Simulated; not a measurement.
# How the enthalpy of formation of 1T (CdI2-type) ZrSe2 moves with the method

No measured value is used here.

| level (code) | value (eV/atom) |
|---|---|
| LDA | -1.352 |
| PBE | ___ |
| PBEsol | -1.345 |
| revPBE | ___ |
| RPBE | ___ |
| PBEsol-D3(BJ) | -1.321 |
| rVV10 | -1.316 |
| HSE06 | -1.559 |
| PBE0 | -1.564 |

**Question.** What belongs in the gaps?

**Answer.** 
- PBE, value (eV/atom): -1.360
- revPBE, value (eV/atom): -1.339
- RPBE, value (eV/atom): -1.330

LDA: LDA has no dispersion term either, though it tends to give short spacings of layers, chains or molecules. PBE, PBEsol, revPBE, RPBE, HSE06, PBE0: the cell comes from a level without a dispersion term, which matters for the spacing of layers, chains or molecules. PBE, revPBE, RPBE, HSE06, PBE0: for a layered or molecular solid the relaxed cell lies over 5 % above the published volume, where the minimum can be shallow. revPBE, RPBE: an element that serves as reference has a cell well above its measured volume. HSE06, PBE0: exact exchange on metals is sensitive to the k mesh and can open a false gap. HSE06: the run warned that the count of filled bands differs between k points. Each level is taken at its own relaxed cell. Cutoffs and k meshes differ between the levels. The program's density-functional and Hartree–Fock values are scalar-relativistic unless marked +SOC, with PAW data made under PBE.
